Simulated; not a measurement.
Program: an electronic-structure code.

input.yaml

```yaml
crystal:
  periodic: [false, false, false]
  atoms:
    - { symbol: Al, position_ang: [0.494526, 0.192625, -0.115892] }
    - { symbol: C, position_ang: [0.951852, -0.111894, 1.780361] }
    - { symbol: H, position_ang: [0.079703, -0.420759, 2.392029] }
    - { symbol: H, position_ang: [1.730726, -0.898764, 1.878671] }
    - { symbol: H, position_ang: [1.376797, 0.808052, 2.237292] }
    - { symbol: H, position_ang: [1.546913, 0.635314, -1.24635] }
    - { symbol: "N", position_ang: [-1.202721, -0.023333, -0.683349] }
    - { symbol: H, position_ang: [-2.002493, -0.299905, -0.107022] }
    - { symbol: H, position_ang: [-1.510605, 0.118663, -1.64974] }
basis:
  gaussian: { orbitals: cc-pVDZ }
hamiltonian:
  xc: pbe
neb:
  order_check: false
  images: 5
  f_tol: 0.05
  max_iterations: 6
  final_atoms:
    - { symbol: H, position_ang: [-1.40321115, -1.02705241, -0.57195049] }
    - { symbol: H, position_ang: [-1.79643756, 0.45019675, 0.07572779] }
    - { symbol: "N", position_ang: [-1.48772561, -0.02334274, -0.78472654] }
    - { symbol: H, position_ang: [2.37638868, 0.45821332, 1.2149882] }
    - { symbol: H, position_ang: [1.14990654, 0.52152409, 2.53725548] }
    - { symbol: H, position_ang: [1.73647038, -1.07229078, 1.92581885] }
    - { symbol: H, position_ang: [0.6727581, -0.04085322, 0.88263465] }
    - { symbol: C, position_ang: [1.48106322, -0.03435312, 1.63947594] }
    - { symbol: Al, position_ang: [-1.26451459, 0.76795711, -2.43322388] }
  initial_path: idpp
```

Run as:

```bash
$ dft run input.yaml --threads 1 --pin off --max-ram 2048MiB --backend cpu --events-out ev --progress --plain --runs-dir out
```

Problem. What does the program answer?

Solution. The program refused the input.

```
Error: 6 input errors — fix all and re-run
  1. invalid value for `neb.final_atoms`: atom 0 is H but atom 0 of crystal.atoms is Al — the final endpoint must list the same atoms in the same order
  2. invalid value for `neb.final_atoms`: atom 1 is H but atom 1 of crystal.atoms is C — the final endpoint must list the same atoms in the same order
  3. invalid value for `neb.final_atoms`: atom 2 is N but atom 2 of crystal.atoms is H — the final endpoint must list the same atoms in the same order
  4. invalid value for `neb.final_atoms`: atom 6 is H but atom 6 of crystal.atoms is N — the final endpoint must list the same atoms in the same order
  5. invalid value for `neb.final_atoms`: atom 7 is C but atom 7 of crystal.atoms is H — the final endpoint must list the same atoms in the same order
  6. invalid value for `neb.final_atoms`: atom 8 is Al but atom 8 of crystal.atoms is H — the final endpoint must list the same atoms in the same order
```

Cost: the PBE/cc-pVDZ path search behind this (9 atoms in its input) lasted 0.03 s of wall time on one thread of Arm Neoverse V1. The host was shared with other jobs. The program was a development build.
